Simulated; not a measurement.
fcc Ni was calculated with PBEsol (plane waves, PAW).

A relaxed, unreconstructed slab of the (100) face has 8 atoms, two equal faces of 6.002 Å² each and an energy of -46437.8038 eV. A bulk cell of 2 atoms with the same orientation and in-plane k mesh has -11609.9507 eV. Energies are extrapolated to zero smearing.

Numerical settings: plane-wave cutoff 500 eV, 22×22×1 k mesh (along the axes of the cell as run), Fermi–Dirac smearing 0.1 eV, spin-polarised with parallel moments, scalar-relativistic PAW data made under PBE.

Worked out: γ = (E_slab − N E_bulk per atom)/2A = [-46437.8038 − 8 × (-11609.9507/2)]/(2 × 6.002) = 0.1665 eV/Å². With 16.022 J/m² per eV/Å² this is 2.67 J/m², or 1.00 eV per surface cell and face.

The program is an electronic-structure code.
